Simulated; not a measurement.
A run for the program: R-RI-MP2/aug-cc-pV(Q+d)Z on CH6Si (SMILES C[SiH3]). Files ending in .json are basis or fitting sets from the Basis Set Exchange.

Input:
```yaml
crystal:
  periodic: [false, false, false]
  atoms:
    - {symbol: C, position_ang: [0.83062021, -0.75784230, 4.03037128]}
    - {symbol: Si, position_ang: [-0.38618180, 0.64894022, 4.27898126]}
    - {symbol: H, position_ang: [0.64839607, -1.28089701, 3.09046262]}
    - {symbol: H, position_ang: [0.74497113, -1.48666935, 4.83851138]}
    - {symbol: H, position_ang: [1.85697382, -0.38696624, 4.01737619]}
    - {symbol: H, position_ang: [-0.21719539, 1.68481659, 3.23246118]}
    - {symbol: H, position_ang: [-0.17097757, 1.28528385, 5.60183944]}
    - {symbol: H, position_ang: [-1.78133523, 0.14952510, 4.22215557]}
basis:
  gaussian:
    orbitals: aug-cc-pV_Q+d_Z.json
    fitting: {mean_field: def2-universal-JKFIT, correlation: aug-cc-pVQZ-RIFIT.json}
magnetization: {spin_polarized: false}
correlation: {method: mp2, electrons: outside_noble_gas}
scf: {lower_state_search: off}
```

The head of its log:

```
WARN dft: RAYON_NUM_THREADS=2 ignored (pool sized by the plan → 2); use --threads N
Functional definition: HF
these checks for a lower state are left out or cut short: stability, starts, cluster_reference, orbital_swaps, neighbouring_geometries, increment
integrals: 0.61 GiB planned
311 factors; integrals over basis functions are off by at most 6.1e0 eV
mean field: 0.94 GiB planned
mean field evaluation 1: about -8986.6771 eV, gradient 2.7e1 eV
mean field evaluation 2: about -8988.4431 eV, gradient 1.1e1 eV
mean field evaluation 4: about -8988.7966 eV, gradient 2.7e-1 eV
mean field evaluation 8: about -8988.7965 eV, gradient 2.1e-6 eV
mean field -8988.79647102 eV, -330.3321774848 hartree, gradient 2.1e-6 eV, S^2 0.000000; 0 other end points of the search recorded, 0 dependent functions left out
6 core orbitals not correlated
842 factors; their error is unknown
reference -8988.79647102 eV, -330.3321774848 hartree; 7, 7 occupied and 432, 432 virtual orbitals, 842 factors
```

Question: Predict the final total energy.

Answer: -330.6734 hartree.
